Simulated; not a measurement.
# Cohesive energies

Each row is free atoms less the crystal, per atom. Values in eV/atom.

All numbers come from an electronic-structure code, plane waves with PAW, its PAW set soft_1, cutoff 420 eV, 500 eV for r2SCAN. The structures are at rest with PBE; other levels are single points on them. Neutral cells; Fermi-Dirac smearing of at most 0.10 eV in the solids, energies taken to zero width. The lattices are those relaxed with PBE, so at other levels the solids can be strained, which adds to the spread. A dispersion term (D3(BJ), or D4 for r2SCAN) was computed beside these levels and is taken off wherever the name lacks it. Space groups of crystals are read within 0.01 Å. Static lattices, no vibrational contributions. The runs are scalar-relativistic, without spin-orbit coupling. Runs with 4f elements can settle in higher electronic states, so these values are less sure. Spin states are those reached from the starting moments, not proven ground states. Fe (bcc): The state moves with the level: Fe (bcc) has a net moment of 2.6 μB with r2SCAN and 2.2 μB with PBE.

```csv
system,PBE,r2SCAN,PBEsol,RPBE,LDA
Lu (hcp); Lu atom doublet,4.17,4.29,4.61,3.77,4.89
Yb (fcc); Yb atom singlet,1.70,2.01,2.01,1.41,2.13
Au (fcc),3.05,3.42,3.71,2.45,4.27
Fe (bcc),4.91,4.65,5.66,4.28,6.38
```

What the rows show:
- r2SCAN less PBE: mean 0.14, median 0.22, from -0.26 to 0.37 eV/atom.
- PBEsol less PBE: mean 0.54, median 0.55, from 0.31 to 0.75 eV/atom.
- RPBE less PBE: mean -0.48, median -0.50, from -0.63 to -0.29 eV/atom.
- LDA less PBE: mean 0.96, median 0.97, from 0.44 to 1.47 eV/atom.

The four rows are a draw from the systems computed at all these levels, not a survey.
